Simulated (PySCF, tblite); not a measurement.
## Complex of bromide and 2 × ammonia

A gas-phase complex of bromide and 2 × ammonia; charge -1, singlet. The structure comes from a short search (6 tight-binding starts) and was relaxed by PBE0-D3(BJ)/def2-TZVPD; another way of binding may lie lower. No frequency run checks that it is a minimum.

```json
{"part": "1", "name": "bromide", "SMILES": "[Br-]", "atoms": "1", "charge": "-1", "multiplicity": "1"}
{"part": "2", "name": "ammonia", "SMILES": "N", "atoms": "2–5", "charge": "0", "multiplicity": "1"}
{"part": "3", "name": "ammonia", "SMILES": "N", "atoms": "6–9", "charge": "0", "multiplicity": "1"}
```

Coordinates in Å:
```
Br1     0.413    0.408   -0.179
N2      0.201   -2.409   -2.208
H3      0.022   -2.032   -3.132
H4     -0.656   -2.871   -1.923
H5      0.288   -1.588   -1.591
N6      3.149   -3.173   -1.240
H7      3.676   -2.413   -1.660
H8      2.214   -3.093   -1.651
H9      3.016   -2.878   -0.277
```

Contacts between parts, classed by geometry: H8···N2 2.197 Å (hydrogen bond, 164°); H5···Br1 2.448 Å (hydrogen bond, 178°).

Interaction energies are complex less parts, with the parts frozen as they stand in it; counterpoise-corrected, in kcal/mol (PySCF).

**Question.** Give the interaction energy at each level run.

**Answer.** 
```csv
level,interaction,superposition error removed
wB97M-D3(BJ)/def2-TZVPD,-14.29,-0.35
PBE0-D3(BJ)/def2-TZVPD,-15.39,-0.32
RI-MP2/def2-TZVPD,-13.48,-1.55
```

**Question.** What holds them together? Decompose the wB97M-D3(BJ)/def2-TZVPD energy: frozen parts, their antisymmetrised product, then relaxation.

**Answer.** electrostatic -19.6, Pauli repulsion +15.4, orbital relaxation -8.7, dispersion correction -1.8 kcal/mol, which sum to the value before the counterpoise correction; the Pauli term holds the exchange-correlation of the frozen density too. Of the attraction, 65 % is electrostatic, 29 % is orbital relaxation, 6 % is dispersion correction.

**Question.** Are the pair energies additive?

**Answer.** The pairs sum to -13.70 kcal/mol (1–2 -6.9, 1–3 -4.5, 2–3 -2.3); the rest of -0.58 is a many-body strengthening.

The parts were also relaxed and run alone, at the levels used for the complex: shieldings by PBE0/aug-pcSseg-2; core levels by delta-SCF with SCAN, aug-pcX-2 on the ionised atom and aug-pcseg-1 elsewhere, spin-free X2C.

Values alone: N6–H8 bond (Å): 1.013; shielding of H8 (ppm): 31.56; shielding of N2 (ppm): 262.2; shielding of H5 (ppm): 31.56; shielding of Br1 (ppm): 3127.3; N2 1s core level (eV): 405.53; N6 1s core level (eV): 405.53.

**Question.** How do these values change when the complex forms?

**Answer.** 
```csv
property,alone,in the complex,change
N6–H8 bond (Å),1.013,1.024,+0.011
shielding of H8 (ppm),31.56,28.02,-3.54
shielding of N2 (ppm),262.2,240.7,-21.4
shielding of H5 (ppm),31.56,26.21,-5.35
shielding of Br1 (ppm),3127.3,3032.9,-94.4
N2 1s core level (eV),405.53,400.99,-4.54
N6 1s core level (eV),405.53,401.15,-4.38
```

Shieldings and excitations lack spin-orbit coupling, which matters at and next to atoms heavier than Zn.

The 5 runs behind this took 88 s in all, one thread each of Intel Xeon 6975P-C on a shared host, launched as `OMP_NUM_THREADS=1 python cluster_run.py task.json out`.
